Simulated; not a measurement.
These are the program with B3LYP-D3(BJ)/def2-TZVP values and carry that method's errors. No frequencies were computed at this level; a stability line speaks of the orbitals, not of the geometry.

Input:
```yaml
crystal:
  periodic: [false, false, false]
  atoms:
    - { symbol: C, position_ang: [0.656539, 0.142205, 0.195626] }
    - { symbol: C, position_ang: [-0.656542, -0.142192, 0.277254] }
    - { symbol: H, position_ang: [1.67635, 0.363064, 0.132291] }
    - { symbol: H, position_ang: [-1.676343, -0.363075, 0.340651] }
basis:
  gaussian: { orbitals: def2-tzvp }
hamiltonian:
  xc: b3lyp
  dispersion: d3bj
relax:
  max_steps: 150
magnetization:
  spin_polarized: true
  initial_magnetization: 2
```

Output:

```
Functional definition: B3LYP
448 factors; their error is unknown
mean field evaluation 1: about -2096.5987 eV, gradient 2.3e1 eV
mean field evaluation 2: about -2096.5598 eV, gradient 2.3e1 eV
mean field evaluation 4: about -2099.4597 eV, gradient 2.0e-1 eV
mean field evaluation 8: about -2099.4522 eV, gradient 3.4e-3 eV
mean field evaluation 16: about -2099.4522 eV, gradient 2.3e-3 eV
mean field evaluation 32: about -2100.1395 eV, gradient 1.1e-5 eV
mean field evaluation 64: about -2100.1395 eV, gradient 3.9e-4 eV
mean field evaluation 96: about -2100.1394 eV, gradient 7.9e-2 eV
mean field evaluation 128: about -2100.0263 eV, gradient 1.4e0 eV
mean field -2100.13945612 eV, -77.1787014866 hartree, gradient 1.5e-11 eV, S^2 2.006540; 7 other end points of the search recorded, 0 dependent functions left out
reference -2100.13964908 eV, -77.1787085778 hartree; 8, 6 occupied and 66, 68 virtual orbitals, 448 factors
relax step   1: F+E_penalty+E_count = -2100.20039694 eV  Δ(F+E_penalty+E_count) = +0.000e0 eV  max|allowed force component| = 1.552e0 eV/Å  Δτ_max = 0.0000 Å  (615 SCF iters, accepted)
these checks for a lower state are left out or cut short: starts, cluster_reference, orbital_swaps, neighbouring_geometries, increment
448 factors; their error is unknown
mean field evaluation 160: about -2100.1570 eV, gradient 2.4e-6 eV
mean field -2100.15702989 eV, -77.1793473109 hartree, gradient 3.1e-11 eV, S^2 2.006668; 0 other end points of the search recorded, 0 dependent functions left out
reference -2100.15722305 eV, -77.1793544094 hartree; 8, 6 occupied and 66, 68 virtual orbitals, 448 factors
relax step   2: F+E_penalty+E_count = -2100.21794620 eV  Δ(F+E_penalty+E_count) = -1.755e-2 eV  max|allowed force component| = 2.512e-1 eV/Å  Δτ_max = 0.0075 Å  (233 SCF iters, accepted)
these checks for a lower state are left out or cut short: starts, cluster_reference, orbital_swaps, neighbouring_geometries, increment
448 factors; their error is unknown
mean field -2100.15760868 eV, -77.1793685811 hartree, gradient 7.6e-10 eV, S^2 2.006704; 0 other end points of the search recorded, 0 dependent functions left out
reference -2100.15780190 eV, -77.1793756816 hartree; 8, 6 occupied and 66, 68 virtual orbitals, 448 factors
relax step   3: F+E_penalty+E_count = -2100.21851274 eV  Δ(F+E_penalty+E_count) = -5.665e-4 eV  max|allowed force component| = 4.528e-3 eV/Å  Δτ_max = 0.0023 Å  (133 SCF iters, accepted)
these checks for a lower state are left out or cut short: starts, cluster_reference, orbital_swaps, neighbouring_geometries, increment
448 factors; their error is unknown
mean field evaluation 192: about -2100.1638 eV, gradient 2.1e-4 eV
mean field -2100.15761081 eV, -77.1793686593 hartree, gradient 8.1e-10 eV, S^2 2.006706; 0 other end points of the search recorded, 0 dependent functions left out
reference -2100.15780403 eV, -77.1793757599 hartree; 8, 6 occupied and 66, 68 virtual orbitals, 448 factors
relax step   4: F+E_penalty+E_count = -2100.21851352 eV  Δ(F+E_penalty+E_count) = -7.786e-7 eV  max|allowed force component| = 1.193e-3 eV/Å  Δτ_max = 0.0001 Å  (141 SCF iters, accepted)
these checks for a lower state are left out or cut short: starts, cluster_reference, orbital_swaps, neighbouring_geometries, increment
448 factors; their error is unknown
mean field evaluation 224: about -2100.1587 eV, gradient 5.8e-3 eV
mean field -2100.15761160 eV, -77.1793686882 hartree, gradient 2.1e-10 eV, S^2 2.006706; 0 other end points of the search recorded, 0 dependent functions left out
reference -2100.15780481 eV, -77.1793757888 hartree; 8, 6 occupied and 66, 68 virtual orbitals, 448 factors
relax step   5: F+E_penalty+E_count = -2100.21851396 eV  Δ(F+E_penalty+E_count) = -4.397e-7 eV  max|allowed force component| = 2.122e-3 eV/Å  Δτ_max = 0.0001 Å  (142 SCF iters, accepted)
these checks for a lower state are left out or cut short: starts, cluster_reference, orbital_swaps, neighbouring_geometries, increment
448 factors; their error is unknown
mean field -2100.15761449 eV, -77.1793687945 hartree, gradient 2.3e-10 eV, S^2 2.006707; 0 other end points of the search recorded, 0 dependent functions left out
reference -2100.15780771 eV, -77.1793758951 hartree; 8, 6 occupied and 66, 68 virtual orbitals, 448 factors
relax step   6: F+E_penalty+E_count = -2100.21851643 eV  Δ(F+E_penalty+E_count) = -2.469e-6 eV  max|allowed force component| = 4.681e-3 eV/Å  Δτ_max = 0.0003 Å  (144 SCF iters, accepted)
these checks for a lower state are left out or cut short: starts, cluster_reference, orbital_swaps, neighbouring_geometries, increment
448 factors; their error is unknown
mean field evaluation 256: about -2100.1576 eV, gradient 2.1e-4 eV
mean field -2100.15762466 eV, -77.1793691682 hartree, gradient 1.3e-10 eV, S^2 2.006706; 0 other end points of the search recorded, 0 dependent functions left out
reference -2100.15781788 eV, -77.1793762689 hartree; 8, 6 occupied and 66, 68 virtual orbitals, 448 factors
relax step   7: F+E_penalty+E_count = -2100.21852675 eV  Δ(F+E_penalty+E_count) = -1.033e-5 eV  max|allowed force component| = 9.840e-3 eV/Å  Δτ_max = 0.0005 Å  (145 SCF iters, accepted)
these checks for a lower state are left out or cut short: starts, cluster_reference, orbital_swaps, neighbouring_geometries, increment
448 factors; their error is unknown
mean field evaluation 288: about -2100.1587 eV, gradient 5.6e-3 eV
mean field -2100.15766265 eV, -77.1793705644 hartree, gradient 3.7e-11 eV, S^2 2.006705; 0 other end points of the search recorded, 0 dependent functions left out
reference -2100.15785765 eV, -77.1793777304 hartree; 8, 6 occupied and 66, 68 virtual orbitals, 448 factors
relax step   8: F+E_penalty+E_count = -2100.21856559 eV  Δ(F+E_penalty+E_count) = -3.884e-5 eV  max|allowed force component| = 2.071e-2 eV/Å  Δτ_max = 0.0010 Å  (172 SCF iters, accepted)
these checks for a lower state are left out or cut short: starts, cluster_reference, orbital_swaps, neighbouring_geometries, increment
448 factors; their error is unknown
mean field evaluation 320: about -2100.1598 eV, gradient 1.1e-8 eV
mean field -2100.15979129 eV, -77.1794487906 hartree, gradient 3.4e-10 eV, S^2 2.006689; 0 other end points of the search recorded, 0 dependent functions left out
reference -2100.15998630 eV, -77.1794559571 hartree; 8, 6 occupied and 66, 68 virtual orbitals, 448 factors
relax step   9: F+E_penalty+E_count = -2100.22069043 eV  Δ(F+E_penalty+E_count) = -2.125e-3 eV  max|allowed force component| = 8.929e-2 eV/Å  Δτ_max = 0.0090 Å  (114 SCF iters, accepted)
these checks for a lower state are left out or cut short: starts, cluster_reference, orbital_swaps, neighbouring_geometries, increment
448 factors; their error is unknown
mean field -2100.24121601 eV, -77.1824410936 hartree, gradient 7.8e-8 eV, S^2 2.006057; 0 other end points of the search recorded, 0 dependent functions left out
reference -2100.24141282 eV, -77.1824483265 hartree; 8, 6 occupied and 66, 68 virtual orbitals, 448 factors
relax step  10: F+E_penalty+E_count = -2100.30211033 eV  Δ(F+E_penalty+E_count) = -8.142e-2 eV  max|allowed force component| = 5.095e-1 eV/Å  Δτ_max = 0.0554 Å  (91 SCF iters, accepted)
these checks for a lower state are left out or cut short: starts, cluster_reference, orbital_swaps, neighbouring_geometries, increment
448 factors; their error is unknown
mean field -2100.90977098 eV, -77.2070100357 hartree, gradient 9.5e-6 eV, S^2 2.003293; 0 other end points of the search recorded, 0 dependent functions left out
reference -2100.90997506 eV, -77.2070175354 hartree; 8, 6 occupied and 66, 68 virtual orbitals, 448 factors
relax step  11: F+E_penalty+E_count = -2100.97098539 eV  Δ(F+E_penalty+E_count) = -6.689e-1 eV  max|allowed force component| = 1.259e0 eV/Å  Δτ_max = 0.1921 Å  (52 SCF iters, accepted)
these checks for a lower state are left out or cut short: starts, cluster_reference, orbital_swaps, neighbouring_geometries, increment
448 factors; their error is unknown
mean field evaluation 352: about -2101.0192 eV, gradient 2.0e0 eV
mean field -2101.05014510 eV, -77.2121686896 hartree, gradient 2.4e-6 eV, S^2 2.003090; 0 other end points of the search recorded, 0 dependent functions left out
reference -2101.05034878 eV, -77.2121761746 hartree; 8, 6 occupied and 66, 68 virtual orbitals, 448 factors
relax step  12: F+E_penalty+E_count = -2101.11151934 eV  Δ(F+E_penalty+E_count) = -1.405e-1 eV  max|allowed force component| = 1.313e0 eV/Å  Δτ_max = 0.0523 Å  (53 SCF iters, accepted)
these checks for a lower state are left out or cut short: starts, cluster_reference, orbital_swaps, neighbouring_geometries, increment
448 factors; their error is unknown
mean field -2101.34275312 eV, -77.2229218359 hartree, gradient 9.3e-6 eV, S^2 2.002916; 0 other end points of the search recorded, 0 dependent functions left out
reference -2101.34296042 eV, -77.2229294541 hartree; 8, 6 occupied and 66, 68 virtual orbitals, 448 factors
relax step  13: F+E_penalty+E_count = -2101.40521083 eV  Δ(F+E_penalty+E_count) = -2.937e-1 eV  max|allowed force component| = 1.158e0 eV/Å  Δτ_max = 0.1950 Å  (48 SCF iters, accepted)
these checks for a lower state are left out or cut short: starts, cluster_reference, orbital_swaps, neighbouring_geometries, increment
448 factors; their error is unknown
mean field -2101.42909958 eV, -77.2260950099 hartree, gradient 6.2e-6 eV, S^2 2.002871; 0 other end points of the search recorded, 0 dependent functions left out
reference -2101.42929970 eV, -77.2261023639 hartree; 8, 6 occupied and 66, 68 virtual orbitals, 448 factors
relax step  14: F+E_penalty+E_count = -2101.49223157 eV  Δ(F+E_penalty+E_count) = -8.702e-2 eV  max|allowed force component| = 4.319e-1 eV/Å  Δτ_max = 0.1042 Å  (40 SCF iters, accepted)
these checks for a lower state are left out or cut short: starts, cluster_reference, orbital_swaps, neighbouring_geometries, increment
448 factors; their error is unknown
mean field evaluation 384: about -2101.4383 eV, gradient 9.5e-1 eV
mean field -2101.43964322 eV, -77.2264824813 hartree, gradient 9.4e-6 eV, S^2 2.002838; 0 other end points of the search recorded, 0 dependent functions left out
reference -2101.43984038 eV, -77.2264897269 hartree; 8, 6 occupied and 66, 68 virtual orbitals, 448 factors
relax step  15: F+E_penalty+E_count = -2101.50297764 eV  Δ(F+E_penalty+E_count) = -1.075e-2 eV  max|allowed force component| = 1.636e-2 eV/Å  Δτ_max = 0.0328 Å  (39 SCF iters, accepted)
these checks for a lower state are left out or cut short: starts, cluster_reference, orbital_swaps, neighbouring_geometries, increment
448 factors; their error is unknown
mean field -2101.43962379 eV, -77.2264817672 hartree, gradient 7.6e-6 eV, S^2 2.002838; 0 other end points of the search recorded, 0 dependent functions left out
reference -2101.43982093 eV, -77.2264890121 hartree; 8, 6 occupied and 66, 68 virtual orbitals, 448 factors
relax step  16: F+E_penalty+E_count = -2101.50296014 eV  Δ(F+E_penalty+E_count) = +1.750e-5 eV  max|allowed force component| = 1.188e-2 eV/Å  Δτ_max = 0.0027 Å  (37 SCF iters, rejected (line search))
these checks for a lower state are left out or cut short: starts, cluster_reference, orbital_swaps, neighbouring_geometries, increment
448 factors; their error is unknown
mean field -2101.43965878 eV, -77.2264830533 hartree, gradient 7.2e-6 eV, S^2 2.002838; 0 other end points of the search recorded, 0 dependent functions left out
reference -2101.43985593 eV, -77.2264902985 hartree; 8, 6 occupied and 66, 68 virtual orbitals, 448 factors
relax step  17: F+E_penalty+E_count = -2101.50299416 eV  Δ(F+E_penalty+E_count) = -1.652e-5 eV  max|allowed force component| = 2.057e-4 eV/Å  Δτ_max = 0.0011 Å  (38 SCF iters, accepted)
448 factors; their error is unknown
mean field evaluation 416: about -2101.4436 eV, gradient 4.1e-2 eV
mean field -2101.43965878 eV, -77.2264830533 hartree, gradient 7.0e-6 eV, S^2 2.002838; 3 other end points of the search recorded, 0 dependent functions left out
reference -2101.43985593 eV, -77.2264902985 hartree; 8, 6 occupied and 66, 68 virtual orbitals, 448 factors
Total energy: -2101.50319131 eV, -77.2288178307 hartree
Atom 0 at     0.559625     0.461196    -0.070485 Å, force     0.000168    -0.000075    -0.000037 eV/Å
Atom 1 at    -0.731862     0.181727     0.009619 Å, force    -0.000067    -0.000121     0.000205 eV/Å
Atom 2 at     1.397612    -0.037673     0.421976 Å, force    -0.000069     0.000107    -0.000036 eV/Å
Atom 3 at    -1.225371    -0.605248     0.584712 Å, force    -0.000032     0.000089    -0.000132 eV/Å
Dipole moment:     0.051065    -0.190612     0.158253 e Å
```

Cost: very roughly 50 core-seconds.
